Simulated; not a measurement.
## Litharge PbO: band gap by level of theory

No measured value is used here.

```
level (code)                        value (eV)  cell (Å³/atom)
-----------------------------  ---------------  --------------
LDA+SOC               1.12 (indirect)           19.84
PBE+SOC               1.16 (indirect)           19.84
PBE-D4                           1.24           20.18
r²SCAN+SOC            1.46 (indirect)           19.84
B3LYP (VWN-RPA form)             2.40           19.84
HSE06+SOC             1.81 (indirect)           19.84
G0W0@HSE06+SOC                   2.29           19.84
G0W0@PBEsol+SOC                  2.01           19.84
```

Computed values are for a static lattice. Spin–orbit coupling is included only where a level's name says +SOC; with heavier elements it mostly lowers gaps and can invert bands.  PBE-D4: the gap is read on the k mesh or supercell of the run alone and can be too large; in the relaxed structure an interatomic distance lies near a switch of the dispersion term, which can move the cell. G0W0@HSE06+SOC, G0W0@PBEsol+SOC: filled d or f shells below the valence bands can shift G0W0 gaps through exchange with them, which wasn't tested here. G0W0@HSE06+SOC: GW on a hybrid start was not checked against another program. G0W0@HSE06+SOC, G0W0@PBEsol+SOC: spin–orbit coupling enters as the shift of the gap found with a semilocal functional. Values are at the measured cell; PBE-D4 at the level's own equilibrium cell. Cutoffs and k meshes differ between the levels. The program's density-functional and Hartree–Fock values are scalar-relativistic unless marked +SOC, with PAW data made under PBE.

The program is an electronic-structure code.
